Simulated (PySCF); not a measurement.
Donors bound to Al(F)3. All species are isolated molecules in the gas phase. One relaxed conformer stands for each flexible species; it need not be the lowest. Strings in code marks are SMILES.

The S1–T1 gap (TDA) from two functionals at the same geometries (B3LYP-D3(BJ)/def2-SVP), both in PySCF: PBE-D3(BJ)/def2-TZVP and B3LYP-D3(BJ)/def2-TZVP. B3LYP has the VWN-RPA correlation part, as in Gaussian. Excitations are Tamm–Dancoff values on a coarser integration grid. The basis has no diffuse functions, so Rydberg states are missing or too high.

```tsv
species	PBE-D3(BJ)/def2-TZVP (eV)	B3LYP-D3(BJ)/def2-TZVP (eV)
free Lewis acid (`[F][Al]([F])[F]`)	0.21	0.24
free base N(CH3)3 (`CN(C)C`)	0.18	0.19
free base O(CH3)2 (`COC`)	0.23	0.25
free base pyridine (`c1ccncc1`)	0.64	0.70
```

Over these rows, drawn at random from the members with no instability flagged (it was tested for open shells, ions and some series alone), PBE minus B3LYP-D3(BJ): mean -0.03 eV, from -0.07 eV to -0.01 eV.
